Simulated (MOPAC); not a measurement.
# C5H10 (SMILES C/C=C/CC) at MNDO

Aim: the vertical ionisation energy of C5H10 at MNDO, from 2 runs. 

The calculation is run with MOPAC 23.2.5.

4 further runs of the same task are left out: 4 set aside as unsound or not needed.

## (1) The system as given

C5H10: 15 atoms, total charge 0, spin state singlet. SMILES: `C/C=C/CC`. The shape was relaxed beforehand at MNDO. This is one conformer, not always the lowest.

Bond lengths: C1–C2 1.497 Å, C2–C3 1.346 Å, C3–C4 1.505 Å, C4–C5 1.532 Å, C1–H6 1.109 Å, C1–H7 1.111 Å, C1–H8 1.111 Å, C2–H9 1.096 Å, C3–H10 1.096 Å, C4–H11 1.116 Å, C4–H12 1.115 Å, C5–H13 1.109 Å, C5–H14 1.110 Å, C5–H15 1.109 Å. Some angles: C1–C2–C3 126.2°, C2–C3–C4 126.1°, C3–C4–C5 114.0°, C1–C2–H9 113.3°, C3–C2–H9 120.5°, C2–C1–H6 113.2°, C2–C1–H7 110.4°, C2–C1–H8 110.3°, C2–C3–H10 120.3°, C4–C3–H10 113.6°.

## (2) The harmonic vibrations at MNDO

The input, job.mop:

```
force thermo(200,600,200) singlet mndo aux(precision=6) threads=1
frequencies of C5H10
C/C=C/CC
C     -0.850555 +1    -2.146902 +1     1.161282 +1
C      0.060610 +1    -1.161892 +1     0.498418 +1
C     -0.309240 +1    -0.175588 +1    -0.340053 +1
C      0.612317 +1     0.798228 +1    -1.023184 +1
C      0.540513 +1     2.223086 +1    -0.464125 +1
H     -1.925050 +1    -1.926874 +1     0.998435 +1
H     -0.674782 +1    -2.159082 +1     2.257769 +1
H     -0.656056 +1    -3.170679 +1     0.776331 +1
H      1.116355 +1    -1.308426 +1     0.752795 +1
H     -1.365658 +1    -0.032300 +1    -0.593108 +1
H      0.353883 +1     0.820252 +1    -2.108742 +1
H      1.669126 +1     0.447387 +1    -0.973737 +1
H     -0.480148 +1     2.647506 +1    -0.550563 +1
H      1.228696 +1     2.890203 +1    -1.023025 +1
H      0.833955 +1     2.257629 +1     0.604522 +1
```

On the command line:

```console
$ mopac job.mop
```

job.out:

```text
MOPAC v23.2.5
MNDO CALCULATION RESULTS
[...]
           Empirical Formula: C5 H10  =    15 atoms
      MOLECULAR POINT GROUP   :   C1
[...]
 DIPOLE           X         Y         Z       TOTAL
 POINT-CHG.    -0.010     0.015     0.041     0.045
 HYBRID         0.021    -0.012    -0.034     0.042
 SUM            0.011     0.003     0.007     0.013
          GRADIENT NORM =   0.14644
[...]
          ZERO POINT ENERGY      89.793 KCAL/MOL
[...]
 FREQUENCY            65.91         C  4 -- C  5         +17.2% (824.5%)      0.0%
[...]
 FREQUENCY            86.36         C  1 -- H  7         +22.2% (586.4%)      0.1%
[...]
 FREQUENCY          3337.58         C  1 -- H  6         +39.5% ( 61.0%)     97.3%
[...]
 FREQUENCY          3342.96         C  5 -- H 15         +34.3% ( 56.7%)     96.4%
[...]
 FREQUENCY          3358.31         C  3 -- H 10         +51.1% ( 72.4%)    100.0%
[...]
 FREQUENCY          3376.19         C  2 -- H  9         +51.0% ( 71.8%)    100.0%
[...]
   TEMP. (K)   PARTITION FUNCTION   H.O.F.    ENTHALPY  HEAT CAPACITY ENTROPY
                                   KCAL/MOL   CAL/MOLE    CAL/K/MOL  CAL/K/MOL
 298.00  VIB.     0.6521D+02                  2589.4596    16.4343    16.9914
         ROT.     0.1040D+06                   888.2803     2.9808    25.9373
         INT.     0.6782D+07                  3477.7399    19.4151    42.9287
         TRA.     0.5678D+27                  1480.4672     4.9680    38.6583
         TOT.                      -10.354    4958.2071    24.3831    81.5870
 200.00  VIB.     0.1484D+02                  1248.6183    11.2363    11.6037
         ROT.     0.5718D+05                   596.1613     2.9808    24.7486
[...]
           FORCE CONSTANT IN CARTESIAN COORDINATES (Millidynes/A)
    ATOM   CHEMICAL       X               Y               Z
   NUMBER   SYMBOL  FORCE CONSTANT  FORCE CONSTANT  FORCE CONSTANT
      1       C        9.554818        9.136753        8.698206
      2       C       11.941155       13.010126        2.697572
      3       C       11.747929       13.023921        2.766089
      4       C        9.558367        9.133597        8.771415
      5       C        9.006288        9.051009        9.034856
      6       H        1.646363        5.153403        0.758361
      7       H        1.441273        2.421701        3.615813
      8       H        1.425625        1.435538        4.595571
      9       H        1.795656        5.477051        0.394791
     10       H        1.811821        5.468386        0.398391
[...]
 * JOB ENDED NORMALLY *
[...]
```

It took 0.22 s on 1 thread of Arm Neoverse V1, shared host.

## (3) The doublet cation: a single-point energy at MNDO

The input, run.mop:

```
MNDO DOUBLET CHARGE=1 DISP 1SCF AUX(PRECISION=9) THREADS=1


C     -0.850555 +1    -2.146902 +1     1.161282 +1
C      0.060610 +1    -1.161892 +1     0.498418 +1
C     -0.309240 +1    -0.175588 +1    -0.340053 +1
C      0.612317 +1     0.798228 +1    -1.023184 +1
C      0.540513 +1     2.223086 +1    -0.464125 +1
H     -1.925050 +1    -1.926874 +1     0.998435 +1
H     -0.674782 +1    -2.159082 +1     2.257769 +1
H     -0.656056 +1    -3.170679 +1     0.776331 +1
H      1.116355 +1    -1.308426 +1     0.752795 +1
H     -1.365658 +1    -0.032300 +1    -0.593108 +1
H      0.353883 +1     0.820252 +1    -2.108742 +1
H      1.669126 +1     0.447387 +1    -0.973737 +1
H     -0.480148 +1     2.647506 +1    -0.550563 +1
H      1.228696 +1     2.890203 +1    -1.023025 +1
H      0.833955 +1     2.257629 +1     0.604522 +1
```

On the command line:

```console
$ mopac run.mop
```

run.out, cut to the lines that bear on the results:

```text
MOPAC v23.2.5
MNDO CALCULATION RESULTS
[...]
           Empirical Formula: C5 H10  =    15 atoms
      MOLECULAR POINT GROUP   :   C1
[...]
     SCF FIELD WAS ACHIEVED
[...]
                              SUM =        204.34588 KCAL/MOL = FINAL HEAT OF FORMATION
          TOTAL ENERGY            =       -772.35054 EV
          ELECTRONIC ENERGY       =      -3006.06557 EV
          CORE-CORE REPULSION     =       2233.71503 EV
          COSMO AREA              =        132.02 SQUARE ANGSTROMS
          COSMO VOLUME            =        116.93 CUBIC ANGSTROMS
          IONIZATION POTENTIAL    =         16.875809 EV
          ALPHA SOMO LUMO (EV)    =        -16.876 -6.778
          BETA  SOMO LUMO (EV)    =        -17.284 -8.824
          NO. OF ALPHA ELECTRONS  =         15
          NO. OF BETA  ELECTRONS  =         14
          MOLECULAR WEIGHT        =         70.1340         POINT GROUP:  C1
[...]
                             CARTESIAN COORDINATES
   1    C       -0.850555000    -2.146902000     1.161282000
[...]
              NET ATOMIC CHARGES AND DIPOLE CONTRIBUTIONS
  ATOM NO.   TYPE          CHARGE      No. of ELECS.   s-Pop       p-Pop
    1          C          -0.031804        4.0318     1.22097     2.81084
    2          C           0.171424        3.8286     1.25990     2.56867
    3          C           0.191005        3.8090     1.26118     2.54782
    4          C          -0.068953        4.0690     1.22103     2.84793
    5          C           0.030294        3.9697     1.22214     2.74756
    6          H           0.052888        0.9471     0.94711
    7          H           0.088539        0.9115     0.91146
    8          H           0.094428        0.9056     0.90557
    9          H           0.115826        0.8842     0.88417
   10          H           0.114881        0.8851     0.88512
   11          H           0.087586        0.9124     0.91241
   12          H           0.056510        0.9435     0.94349
[...]
 DIPOLE           X         Y         Z       TOTAL
 POINT-CHG.    -0.556    -2.240     0.548     2.372
 HYBRID         0.015    -0.171    -0.062     0.182
 SUM           -0.541    -2.411     0.486     2.519
[...]
                    (S**2)  =    0.753456
[...]
 * JOB ENDED NORMALLY *
[...]
```

Run time: 0.04 s. Hardware: 1 thread of Arm Neoverse V1, shared host.

## (4) Results

Level: MNDO.

| quantity | value |
| --- | --- |
| run 2, MNDO: heat of formation | -10.4 kcal/mol |
| run 2, MNDO: lowest harmonic wavenumber | 66 cm⁻¹ |
| run 2, MNDO: highest harmonic wavenumber | 3376 cm⁻¹ |
| run 2, MNDO: zero-point energy | 375.7 kJ/mol |
| doublet cation: total energy | -28.38336 Eh |
| doublet cation: HOMO energy (over α and β) | -16.88 eV |
| doublet cation: LUMO energy (over α and β) | -8.82 eV |
| doublet cation: heat of formation | 204.3 kcal/mol |
| doublet cation: ⟨S²⟩ | 0.753 |
| vertical ionisation energy (to the doublet cation) | 9.310 eV |

**Reading.** The vertical ionisation energy comes to 9.31 eV (215 kcal/mol). All 39 modes (run 2, MNDO) are real, so the shape is a minimum at this level.
